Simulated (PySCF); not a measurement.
## Continuum solvent and chemical shifts

Geometry (Å), atoms numbered from 1 in this order:
```xyz
19

C    -2.9743    0.7482   -0.1797
C    -1.5523    0.5629   -0.6845
C    -0.5887    0.0859    0.3920
C     0.8285   -0.1274   -0.1105
N     1.7211   -0.5146    0.9538
C     3.0803   -0.7335    0.5339
H    -3.6466    1.1017   -0.9762
H    -3.0136    1.4833    0.6402
H    -3.3868   -0.1973    0.2083
H    -1.1817    1.5147   -1.1050
H    -1.5474   -0.1555   -1.5234
H    -0.9664   -0.8604    0.8236
H    -0.5580    0.8084    1.2253
H     0.8128   -0.8583   -0.9543
H     1.2044    0.8164   -0.5474
H     1.3589   -1.3421    1.4221
H     3.5130    0.2096    0.1597
H     3.2010   -1.4866   -0.2773
H     3.6958   -1.0554    1.3876
```

GIAO PBE0/pcSseg-1 in PySCF 2.14 on one PBE0-D3(BJ)/def2-SVP conformer, non-relativistic, equivalent nuclei averaged. Solvents enter as an IEF-PCM continuum (chloroform with ε = 4.7, water with ε = 78.4) around the gas-phase geometry. Shifts are referred to TMS computed in the same medium.

Gas phase, δ in ppm: C4 56.1, C6 38.5, C3 36.9, C2 24.0, C1 16.6, H17/H18/H19 2.45, H14/H15 2.29, H12/H13 1.24, H10/H11 1.18, H7/H8/H9 1.01, H16 -0.69. Dipole moment 0.90 D.

Q: How does each δ change in the continuum?

A: 
```csv
atoms,environment,"Δδ, chloroform","Δδ, water"
C4,sp3 CH2 bonded to N,+0.3,+0.4
C6,methyl carbon bonded to N,+0.2,+0.3
C3,sp3 CH2,+0.5,+0.7
C2,sp3 CH2,+0.3,+0.5
C1,methyl carbon,+0.2,+0.3
H17/H18/H19,hydrogen on a methyl carbon bonded to N,0.00,+0.01
H14/H15,hydrogen on an sp3 CH2 bonded to N,0.00,0.00
H12/H13,hydrogen on an sp3 CH2,-0.03,-0.04
H10/H11,hydrogen on an sp3 CH2,+0.01,+0.02
H7/H8/H9,hydrogen on a methyl carbon,-0.01,-0.01
H16,hydrogen on an amine nitrogen,+0.36,+0.54
```

Changes are relative to the gas phase. The dipole moment becomes 1.12 D in chloroform, 1.26 D in water.

Q: Which of the listed nuclei move most (in ppm), and what does the model miss? (N and O are left out, as their reference compounds move with the solvent too.)

A: C3 (sp3 CH2, +0.7 ppm) in water. A continuum only polarises the solute; specific hydrogen bonds, the anisotropy of aromatic solvents and changes of geometry or conformer are outside it.

Run times: 3 timed runs behind this (PBE0/pcSseg-1 NMR shielding; inputs of 19 atoms) took 9.9 to 24 s of wall time each, on one thread of AMD EPYC 9R45 or Arm Neoverse V1. The hosts were shared with other jobs, which can slow a run.
